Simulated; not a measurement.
Born–Oppenheimer molecular dynamics of CH$_{5}$O (7 atoms, charge 0, multiplicity 2). It starts at the highest image of a converged band, a first-order saddle point between two minima.

Theory: UKS PBE0/def2-SVP.

```yaml
ensemble: NVE (velocity Verlet)
time_step: 0.5 fs
steps_asked: 200
starting_velocities_drawn_for: 100 K
seed: 8447
```

First frame:

```xyz
7
Properties=species:S:1:pos:R:3
H -0.869 -0.330 -0.480
C 0.214 -0.242 0.292
O 1.119 0.648 -0.210
H -1.658 -0.365 -1.064
H 0.618 -1.262 0.257
H -0.216 0.007 1.278
H 0.792 1.544 -0.073
```

(1) What does the run give?

(2) What happens to the structure?

(3) How do temperature and energy run in time?

## Answers

(1) The run went to its last step.

```
steps done                                               : 200
time covered                                             : 100 fs
mean temperature over the second half                    : 647 K
spread of the potential energy over the second half      : 1.4 meV per atom
mean potential energy of the second half above the start : -50.5 meV per atom
```

The conserved energy stayed within 0.046 meV per atom of its start (net change 0.021 meV per atom), so the integration is sound. The kinetic energy rose, since the run started high on the potential surface and went downhill. It ends in pieces (CH3O + H2), so much of that is their flight and rotation, not heat. A run of 0.1 ps of so small a system gives no equilibrium averages.

(2) Between its relaxed ends the band would form H1–H4 and break H1–C2. These pairs go: H1–H4 0.98 → 0.75 Å, H1–C2 1.33 → 7.05 Å. In the last frame they stand as after the step (other bonds may differ from the relaxed reactants and products). It ends as CH3O + H2. Pairs count as bonded within 1.25 times the sum of covalent radii (0.12 Å more for H–H). Another seed would give other details.

(3) 
```json
{"time (fs)": "0.0", "T (K)": "100", "potential energy less start (eV)": "0.000", "conserved less start (meV/atom)": "0.00"}
{"time (fs)": "5.0", "T (K)": "58", "potential energy less start (eV)": "0.027", "conserved less start (meV/atom)": "0.02"}
{"time (fs)": "10.0", "T (K)": "86", "potential energy less start (eV)": "0.009", "conserved less start (meV/atom)": "0.02"}
{"time (fs)": "15.0", "T (K)": "205", "potential energy less start (eV)": "-0.068", "conserved less start (meV/atom)": "0.03"}
{"time (fs)": "20.0", "T (K)": "384", "potential energy less start (eV)": "-0.183", "conserved less start (meV/atom)": "0.02"}
{"time (fs)": "25.0", "T (K)": "608", "potential energy less start (eV)": "-0.328", "conserved less start (meV/atom)": "-0.02"}
{"time (fs)": "30.0", "T (K)": "696", "potential energy less start (eV)": "-0.385", "conserved less start (meV/atom)": "0.00"}
{"time (fs)": "35.0", "T (K)": "693", "potential energy less start (eV)": "-0.383", "conserved less start (meV/atom)": "0.03"}
{"time (fs)": "40.0", "T (K)": "719", "potential energy less start (eV)": "-0.400", "conserved less start (meV/atom)": "0.00"}
{"time (fs)": "45.0", "T (K)": "676", "potential energy less start (eV)": "-0.372", "conserved less start (meV/atom)": "0.02"}
{"time (fs)": "50.0", "T (K)": "656", "potential energy less start (eV)": "-0.359", "conserved less start (meV/atom)": "0.03"}
{"time (fs)": "55.0", "T (K)": "665", "potential energy less start (eV)": "-0.366", "conserved less start (meV/atom)": "-0.01"}
{"time (fs)": "60.0", "T (K)": "627", "potential energy less start (eV)": "-0.340", "conserved less start (meV/atom)": "0.00"}
{"time (fs)": "65.0", "T (K)": "642", "potential energy less start (eV)": "-0.350", "conserved less start (meV/atom)": "0.03"}
{"time (fs)": "70.0", "T (K)": "648", "potential energy less start (eV)": "-0.354", "conserved less start (meV/atom)": "0.01"}
{"time (fs)": "75.0", "T (K)": "636", "potential energy less start (eV)": "-0.347", "conserved less start (meV/atom)": "0.01"}
{"time (fs)": "80.0", "T (K)": "668", "potential energy less start (eV)": "-0.367", "conserved less start (meV/atom)": "0.02"}
{"time (fs)": "85.0", "T (K)": "646", "potential energy less start (eV)": "-0.353", "conserved less start (meV/atom)": "0.00"}
{"time (fs)": "90.0", "T (K)": "655", "potential energy less start (eV)": "-0.359", "conserved less start (meV/atom)": "-0.01"}
{"time (fs)": "95.0", "T (K)": "654", "potential energy less start (eV)": "-0.358", "conserved less start (meV/atom)": "0.03"}
{"time (fs)": "100.0", "T (K)": "622", "potential energy less start (eV)": "-0.337", "conserved less start (meV/atom)": "0.02"}
```

Time of the run: 4.6 min on 1 thread of Arm Neoverse V2 (shared host), peak memory 0.11 GiB.
